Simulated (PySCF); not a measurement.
# Assigning NMR signals

Bonds (- single, = double, # triple, : aromatic): C1#C2 1.201 Å, C2-C3 1.452 Å, C3-C4 1.529 Å, C4-C5 1.518 Å. C1 carries H6; C3 carries H7, H8; C4 carries H9, H10; C5 carries H11, H12, H13.

- coordinates at the PBE0-D3(BJ)/def2-TZVP level
- σ from GIAO-B97-2/pcSseg-2
- program: PySCF 2.14
- relativity neglected, one computed conformer, fast rotation and ring inversion assumed for equivalent nuclei, in vacuum

Referencing at the same level of theory: 13C (σref 185.38), 1H (σref 31.64) vs TMS.

(1) Assign these signals to the numbered atoms. 13C{1H} NMR (computed): δ 88.8, 71.7, 28.8, 24.8, 17.2.

(2) Assign these signals to the numbered atoms. 1H NMR (600 MHz, computed): δ 2.11 (m, 2H), 1.62 (m, 2H), 1.52 (t, 1H), 0.94 (t, 3H).

Answers

(1) 
88.8 → C2, alkyne carbon: sp carbons lie upfield of alkene carbons because the cylindrical π system leaves one tensor component strongly shielded
71.7 → C1, terminal alkyne carbon: the triple bond shields along its axis, which puts it between sp3 and sp2 carbons
28.8 → C4, sp3 CH2: a saturated carbon with 2 carbon neighbours and no heteroatom attached
24.8 → C3, propargylic sp3 CH2: saturated and bonded to C and H only
17.2 → C5, methyl carbon: aliphatic region, no heteroatom directly attached

(2) 
2.11 → H7/H8, hydrogen on a propargylic sp3 CH2
1.62 → H9/H10, hydrogen on an sp3 CH2
1.52 → H6, hydrogen on a terminal alkyne carbon: it lies on the axis of the triple bond, in its shielding cone
0.94 → H11/H12/H13, hydrogen on a methyl carbon: far from electronegative atoms and π systems

H9/H10 and H6 lie closer than the usual error of such a calculation, so a measured spectrum could show them in the other order.

Shifts are as computed. Against solution values, carbons near 30 ppm lie about +3 ppm off and those near 130 ppm about +7 ppm. Of 1309 compounds with measured shifts, 239 miss one by over three times the rms of a fit or turn the order of signals round; such compounds aren't used in these exercises. Multiplicities follow the n + 1 count of equivalent neighbours, as no J values were calculated; m marks all less simple cases, F and P coupling included.

Time and hardware: the B97-2/pcSseg-2 NMR shielding run behind this (13 atoms in its input) took 70 s of wall time on 2 threads of Intel Xeon at 2.5 GHz, with a peak memory of 1.9 GiB. The host was shared with other jobs, which can slow a run.
